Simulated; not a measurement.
Pulling on the N1–H2 bond in NH3 (SMILES N) (multiplicity 1 held, fragments rigid). Energies count from the point at 1.014 Å.
Geometry at that point (charge 0, multiplicity 1):
```xyz
4

N      0.000    -0.001     0.112
H     -0.586    -0.737    -0.265
H     -0.349     0.878    -0.252
H      0.932    -0.134    -0.265
```

Unrestricted levels (U-) break spin symmetry where that is lower. Full CI gives the lowest state of the spin. Curves can end on different states.

Frozen-core correlation.

Run with an electronic-structure code. Values without a source in brackets are computed.

Q: Estimate the energy at R = 3.243 Å that U-SCS-MP2/6-31G returns for this input.

A: 101.1 kcal/mol

Doubts at one or more of the structures used: a spin-contaminated determinant (U-SCS-MP2/6-31G).
